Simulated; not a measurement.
Cartesian coordinates in Å:
```
C -0.246 -0.738 -1.359
C -0.449 0.023 -0.320
C 0.516 0.182 0.809
F 0.780 1.524 1.020
H -0.766 -1.037 -2.256
H -1.383 0.587 -0.226
H 1.458 -0.327 0.595
H 0.091 -0.214 1.737
```

The species carries charge 0 and has multiplicity 2.

Problem. List the CAM-B3LYP/def2-TZVPP orbital energies in eV (the Gaussian-basis code of the program). (Best estimate.)

Solution. Computed: α occupied: -673.18, -281.11, -279.86, -279.40, -34.74, -24.29, -21.11, -17.69, -16.08, -15.54, -14.77, -14.21, -11.76, -11.48, -9.74, -8.62. α empty: 0.89, 2.71, 2.96, 3.48, 3.92, 4.32, 5.43, 6.31. β occupied: -673.19, -281.08, -279.45, -279.42, -34.74, -23.98, -20.73, -17.23, -15.92, -15.54, -14.52, -13.90, -11.59, -11.45, -9.50. β empty: -1.20, 1.17, 2.81, 3.04, 3.56, 3.93, 4.38, 5.53. ⟨S²⟩ = 0.761.
